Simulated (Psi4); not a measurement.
# Si2H5 (SMILES [SiH2][SiH3]) at UB3LYP/def2-TZVP (density fitting with cc-pvtz-jkfit, sweep point 4)

What is the vertical electron affinity of Si2H5 at UB3LYP/def2-TZVP (density fitting with cc-pvtz-jkfit, sweep point 4)? The job is set up through a Python script.

Program for the calculation: Psi4 1.11.

6 further runs of the same task are left out: 4 that didn't finish, 2 set aside as unsound or not needed.

**1. The molecule**

Si2H5 has 7 atoms, charge 0, and is taken as a doublet. As SMILES, `[SiH2][SiH3]`. Geometry: relaxed at PBE0-D4/def2-TZVP.

Bond lengths: Si1–Si2 2.324 Å, Si1–H3 1.489 Å, Si1–H4 1.488 Å, Si2–H5 1.487 Å, Si2–H6 1.490 Å, Si2–H7 1.487 Å. Angles: Si1–Si2–H5 109.0°, Si1–Si2–H6 112.7°, Si1–Si2–H7 109.0°, Si2–Si1–H3 114.5°, Si2–Si1–H4 114.5°, H5–Si2–H6 108.5°, H5–Si2–H7 109.1°, H6–Si2–H7 108.5°, H3–Si1–H4 109.9°.

**2. The energy at UB3LYP/def2-TZVP (density fitting with cc-pvtz-jkfit, sweep point 4)**

Contents of calc.py:

```python
import psi4

psi4.set_memory(1600000000)
psi4.set_num_threads(1)
psi4.set_output_file('h5si2.out', False)

geom = psi4.geometry("""
0 2
Si    -0.39608660    -2.57229520    -0.36112666
Si     0.67633298     1.68034447    -0.11716302
H     -0.00491329    -4.01358932     2.02257387
H     -2.97367303    -3.07004906    -1.37118528
H      0.39684249     2.83988042    -2.66073438
H     -0.93692621     3.10500900     1.69810790
H      3.35407490     1.90257626     0.70335606
units bohr
symmetry c1
""")

options = {'reference': 'uks', 'puream': True, 'scf_type': 'df', 'dft_radial_points': 99, 'dft_spherical_points': 590, 'df_basis_scf': 'cc-pvtz-jkfit', 'maxiter': 150}
psi4.set_options(options)

energy_value, wavefunction = psi4.energy('b3lyp/def2-TZVP', return_wfn=True)
print(f'b3lyp/def2-TZVP energy: {energy_value:.10f} Eh')
```

On the command line:

```console
$ python calc.py
```

h5si2.out:

```text
[...]
  Running in c1 symmetry.
[...]
  Nuclear repulsion =   82.797384058725640
[...]
  Multiplicity = 2
[...]
  Nalpha       = 17
  Nbeta        = 16
[...]
    Number of basis functions: 104
[...]
   @DF-UKS iter   1:  -581.91485841977033   -4.12200e-01   4.29878e-03 DIIS/ADIIS
[...]
   @DF-UKS iter   7:  -581.99383510358484   -2.31111e-07   9.63677e-07 DIIS
[...]
   @S^2 Observed:                7.530879246E-01
[...]
    Orbital Energies [Eh]
    ---------------------
    Alpha Occupied:
       1A    -66.117712     2A    -66.112289     3A     -5.280817
       4A     -5.276218     5A     -3.643320     6A     -3.636760
       7A     -3.636637     8A     -3.634188     9A     -3.633616
      10A     -3.633526    11A     -0.570825    12A     -0.503125
      13A     -0.371995    14A     -0.361565    15A     -0.348336
      16A     -0.314420    17A     -0.217903
    Alpha Virtual:
      18A      0.000675    19A      0.005702    20A      0.019491
      21A      0.032155    22A      0.050130    23A      0.056356
      24A      0.125224    25A      0.133078    26A      0.144480
[...]
  @DF-UKS Final Energy:  -581.99383510358484
   => Energetics <=
    Nuclear Repulsion Energy =             82.7973840587256404
    One-Electron Energy =                -970.1754829127107769
    Two-Electron Energy =                 340.6004127179920147
    DFT Exchange-Correlation Energy =     -35.2161489675916783
    Empirical Dispersion Energy =           0.0000000000000000
    VV10 Nonlocal Energy =                  0.0000000000000000
    Total Energy =                       -581.9938351035849564
[...]
 Multipole Moments:
 ------------------------------------------------------------------------------------
     Multipole            Electronic (a.u.)      Nuclear  (a.u.)        Total (a.u.)
 ------------------------------------------------------------------------------------
 L = 1.  Multiply by 2.5417464519 to convert [e a0] to [Debye]
 Dipole X            :          0.4041595           -0.3934291            0.0107303
 Dipole Y            :         -1.3461703            1.3612984            0.0151281
 Dipole Z            :         -0.7270680            0.7220243           -0.0050437
 Magnitude           :                                                    0.0192208
[...]
```

Standard output:

```text
b3lyp/def2-TZVP energy: -581.9938351036 Eh
```

Run time: 14 s. Hardware: 1 thread of Intel Xeon 6975P-C (Granite Rapids), shared host; peak memory 1.2 GiB.

**3. The singlet anion, same level**

Contents of job.py:

```python
import psi4

psi4.set_memory(1600000000)
psi4.set_num_threads(1)
psi4.set_output_file('h5si2.out', False)

mol = psi4.geometry("""
-1 1
Si    -0.39608660    -2.57229520    -0.36112666
Si     0.67633298     1.68034447    -0.11716302
H     -0.00491329    -4.01358932     2.02257387
H     -2.97367303    -3.07004906    -1.37118528
H      0.39684249     2.83988042    -2.66073438
H     -0.93692621     3.10500900     1.69810790
H      3.35407490     1.90257626     0.70335606
units bohr
symmetry c1
""")

options = {'basis': 'def2-TZVP', 'reference': 'rks', 'puream': True, 'scf_type': 'df', 'dft_radial_points': 99, 'dft_spherical_points': 590, 'df_basis_scf': 'cc-pvtz-jkfit'}
psi4.set_options(options)

e, wfn = psi4.energy('B3LYP', return_wfn=True)
print(f'B3LYP energy: {e:.10f} Eh')
```

On the command line:

```console
$ python job.py
```

h5si2.out:

```text
[...]
  Running in c1 symmetry.
[...]
  Nuclear repulsion =   82.797384058725640
[...]
  Multiplicity = 1
[...]
  Nalpha       = 17
  Nbeta        = 17
[...]
    Number of basis functions: 104
[...]
   @DF-RKS iter   1:  -581.84179770106584   -3.39139e-01   5.54003e-03 DIIS/ADIIS
[...]
   @DF-RKS iter   8:  -582.03168875336723   -2.16793e-08   1.65625e-07 DIIS
[...]
    Orbital Energies [Eh]
    ---------------------
    Doubly Occupied:
       1A    -65.922873     2A    -65.861027     3A     -5.085614
       4A     -5.024996     5A     -3.443787     6A     -3.443461
       7A     -3.442444     8A     -3.383278     9A     -3.383191
      10A     -3.380715    11A     -0.368769    12A     -0.282135
      13A     -0.187091    14A     -0.177638    15A     -0.139088
      16A     -0.100273    17A      0.037689
[...]
  @DF-RKS Final Energy:  -582.03168875336723
   => Energetics <=
    Nuclear Repulsion Energy =             82.7973840587256404
    One-Electron Energy =                -977.2576757918063777
    Two-Electron Energy =                 347.8161473435437756
    DFT Exchange-Correlation Energy =     -35.3875443638302087
    Empirical Dispersion Energy =           0.0000000000000000
    VV10 Nonlocal Energy =                  0.0000000000000000
    Total Energy =                       -582.0316887533672343
[...]
 Multipole Moments:
 ------------------------------------------------------------------------------------
     Multipole            Electronic (a.u.)      Nuclear  (a.u.)        Total (a.u.)
 ------------------------------------------------------------------------------------
 L = 1.  Multiply by 2.5417464519 to convert [e a0] to [Debye]
 Dipole X            :          0.5528130           -0.3934291            0.1593839
 Dipole Y            :         -0.1775685            1.3612984            1.1837299
 Dipole Z            :         -0.5321550            0.7220243            0.1898694
 Magnitude           :                                                    1.2094090
[...]
```

Standard output:

```text
B3LYP energy: -582.0316887534 Eh
```

Run time: 11 s. Hardware: 1 thread of Intel Xeon 6975P-C (Granite Rapids), shared host; peak memory 1.2 GiB.

**4. Outcome**

Level: UB3LYP/def2-TZVP (density fitting with cc-pvtz-jkfit, sweep point 4).

| quantity | value |
| --- | --- |
| doublet Si2H5: total energy | -581.99384 Eh |
| doublet Si2H5: dipole moment | 0.05 D |
| doublet Si2H5: HOMO energy (highest over α and β) | -5.93 eV |
| doublet Si2H5: LUMO energy (lowest over α and β) | -3.05 eV |
| doublet Si2H5: ⟨S²⟩ | 0.753 |
| singlet anion: total energy | -582.03169 Eh |
| singlet anion: HOMO energy | 1.03 eV |
| singlet anion: LUMO energy | 4.89 eV |
| singlet anion: HOMO–LUMO gap (to an unbound level, set by the basis) | 3.87 eV |
| vertical electron affinity (to the singlet anion) | 1.030 eV |

In words: At fixed nuclei the extra electron is bound by 1.03 eV (99 kJ/mol). The basis has no diffuse functions, so the error can be as large as this value. The HOMO (singlet anion) lies at positive energy, 1.03 eV; only total energies tell whether the electron is bound.
